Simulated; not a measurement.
Input (wB97X-V/def2-TZVPD; single point on the NaCl molecule as a triplet, an excited state, the ground state being a singlet):

Input:
```yaml
crystal:
  periodic: [false, false, false]
  atoms:
    - {symbol: Na, position_ang: [-0.00000000, -0.00000000, -1.43481058]}
    - {symbol: Cl, position_ang: [0.00000000, 0.00000000, 0.92840684]}
basis:
  gaussian:
    orbitals: def2-TZVPD
hamiltonian:
  xc: {name: wB97X-V}
magnetization: {spin_polarized: true, initial_magnetization: 2}
```

End of the output:

```
integrals: 0.04 GiB planned
607 factors; their error is unknown
integrals: 0.07 GiB planned
197 factors; integrals over basis functions are off by at most 4.0e-5 eV
mean field: 0.42 GiB planned
mean field evaluation 1: about -16933.3696 eV, gradient 4.7e0 eV
mean field evaluation 2: about -16933.5316 eV, gradient 1.4e0 eV
mean field evaluation 4: about -16933.5592 eV, gradient 2.0e-1 eV
mean field evaluation 8: about -16933.5946 eV, gradient 3.6e-2 eV
mean field evaluation 16: about -16933.5947 eV, gradient 4.8e-5 eV
mean field evaluation 32: about -16933.5947 eV, gradient 7.6e-6 eV
mean field -16933.59469999 eV, -622.2981272219 hartree, gradient 7.6e-6 eV, S^2 2.002998; 2 other end points of the search recorded, 0 dependent functions left out
reference -16933.59470288 eV, -622.2981273281 hartree; 15, 13 occupied and 66, 68 virtual orbitals, 607 factors
Total energy: -16933.59470288 eV, -622.2981273281 hartree
```
